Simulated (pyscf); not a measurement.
Structures and frequencies: ωB97X-D3(BJ)/def2-SVP in PySCF.

Task: What is the homolytic dissociation enthalpy (298 K, ωB97M-D3(BJ)/def2-TZVP) of the Br–C bond of H₃C–CH(CH₃)–CH₂–Br, to •H₂C–CH(CH₃)–CH₃ + Br•?

Result: Br–C to •H₂C–CH(CH₃)–CH₃ + Br•: 3.13 eV. The 7 functionals that were run give +3.06 (r²SCAN) to +3.26 eV (ωB97X-D3(BJ)). •H₂C–CH(CH₃)–CH₃ lies 0.26 eV over its isomer H₃C–C•(CH₃)–CH₃, and others may lie lower still (electronic energy, ωB97M-D3(BJ)). Left out: the spin-orbit lowering of Br, which is large for Br, Se, Te and I. Elements up to Kr have no core potential and no relativistic terms here.
